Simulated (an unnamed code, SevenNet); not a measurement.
**How the bulk modulus B0 of chalcopyrite AgGaSe2 moves with the method**

No measured value is used here.

```csv
level (code),value (GPa),cell (Å³/atom)
SevenNet-l3i5 (SevenNet),49.2,25.86
LDA (unnamed code),67.4,23.46
PBE (unnamed code),…,25.73
PBE-D3(BJ) (unnamed code),57.0,24.65
PBE-D4 (unnamed code),…,24.54
r²SCAN (unnamed code),57.4,24.87
```

What belongs in the gaps?


- PBE (unnamed code), value (GPa): 50.3
- PBE-D4 (unnamed code), value (GPa): 58.1

Each level is taken at its own relaxed cell. Cutoffs differ between the levels. The unnamed code's density-functional and Hartree–Fock values are scalar-relativistic unless marked +SOC, with PAW data made under PBE.

Machine-learned potentials (SevenNet-l3i5) are trained on DFT data, which may include these solids.
